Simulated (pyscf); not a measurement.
HN=Sn=O + hydrogen (H₂) -> O=Sn: [singlet] + ammonia (NH₃), a concerted two-bond exchange (singlet surface; N–Sn, H–H broken, H–N, H–N formed). Single points on ωB97X-D3(BJ)/def2-SVP structures (PySCF, gas phase). Energies in kcal/mol from the separated reactants.

Small-basis levels: PySCF, no dispersion term, spherical d functions. 

In single points SVWN5/6-31G*+LANL2DZ puts the saddle at 5.6 kcal/mol and the reaction energy at -73.1 kcal/mol. Should these be trusted to within a few kcal/mol? Compare with ωB97M-D3(BJ)/def2-TZVP.

ωB97M-D3(BJ)/def2-TZVP gives ΔE‡ = 25.2 kcal/mol and ΔE = -78.2 kcal/mol. SVWN5/6-31G*+LANL2DZ lies 19.5 kcal/mol under it in the barrier and 5.0 kcal/mol over it in the reaction energy, so on this step it does not hold to within 3.0 kcal/mol. ωB97M-D3(BJ)/def2-TZVP has limits of its own. On the product side the descent ends in an adduct with a N–Sn contact, 15.3 kcal/mol under the separated species and 117.0 kcal/mol under the saddle at ωB97X-D3(BJ)/def2-TZVP. What is counted as broken (N–Sn) persists as a longer contact in the product adduct; parting that adduct is a step of its own. At ωB97X-D3(BJ)/def2-TZVP the barrier from the zero used here is 27.9 kcal/mol. This is the saddle that the search found; another between the same sides may lie lower. One closed-shell reference is unstable to symmetry breaking; treat the single-reference values with care. In the def2 sets elements past Kr carry core potentials, without spin-orbit coupling.
